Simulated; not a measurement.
Saddle point of C₃H₇F, closed shell (C₃H₆ (C=CC) + HF → C₃H₆ (C=CC) + HF; bonds formed: H1–F7, C5–H6; bonds broken: H1–C2, H6–F7), PBE0-D4/def2-TZVP structure:

```xyz
11
angstrom
H 0.3334 0.7076 0.9990
C 1.1765 0.4687 0.0701
C 0.3754 -0.6261 -0.2884
H 0.6928 -1.6111 0.0533
C -0.9678 -0.4776 -0.6663
H -1.1730 0.0428 0.4816
F -0.9010 0.8301 1.5568
H 2.1786 0.2728 0.4327
H 1.0604 1.3871 -0.5031
H -1.5504 -1.3730 -0.8479
H -1.2247 0.3786 -1.2879
```

Energies are electronic, without zero-point energy. Barriers and step energies count from the start structure reached by relaxing down the imaginary mode; all methods use the PBE0-D4 structures, on which another method's saddle can fall below an end. Program: an electronic-structure code. Basis: def2-TZVPP, with def2-QZVPP for the basis limit. Cores are frozen in the correlated methods. B3LYP uses VWN-RPA correlation. Extrapolation: Hartree–Fock as exp(−7.88 √X), correlation as X^−2.97.

| method | barrier (kcal/mol) | step energy (kcal/mol) |
| --- | --- | --- |
| SPW92 | 31.81 | 0.00 |
| PBE-D4 | 40.86 | 0.00 |
| BLYP-D4 | ? | 0.00 |
| r2SCAN-D4 | 44.09 | 0.00 |
| B97M-V | 48.87 | 0.00 |
| PBE0-D4 | 47.78 | 0.00 |
| B3LYP-D4 | 49.70 | 0.00 |
| r2SCAN0-D4 | ? | 0.00 |
| BHLYP-D4 | 56.93 | 0.00 |
| CAM-B3LYP-D4 | 50.39 | 0.00 |
| wB97X-V | 51.50 | 0.00 |
| wB97M-V | 51.68 | 0.00 |
| B2PLYP | ? | 0.00 |
| PBE-QIDH | 52.93 | 0.00 |
| RPA on PBE | 54.50 | 0.00 |
| HF | 71.29 | 0.00 |
| MP2 | 55.41 | 0.00 |
| CCSD | 60.04 | 0.00 |
| CCSD(T) | 56.57 | 0.00 |

(1) Fill in the withheld barriers. (To be estimated.)

No T1 diagnostic of these runs exceeds 0.020.

Results:

(1) Computed: B2PLYP 52.12; r2SCAN0-D4 49.56; BLYP-D4 44.72 kcal/mol. Each is the energy of the saddle less that of the start structure, by the same method.

For comparison, the barrier by CCSD(T) at an estimated basis limit (MP2 extrapolated from triple and quadruple zeta, plus CCSD(T) − MP2 in triple zeta) is 55.83 kcal/mol.

For scale, one of the runs: CCSD(T)/def2-TZVPP, 222 basis functions, launched by `dft run in.yaml --threads 4 --pin off --events-out ev --progress --plain --max-ram 9574MiB`. Hardware: 4 CPU threads of an Arm Neoverse V1, shared host. Wall time 81 s; peak host memory 3.8 GiB.
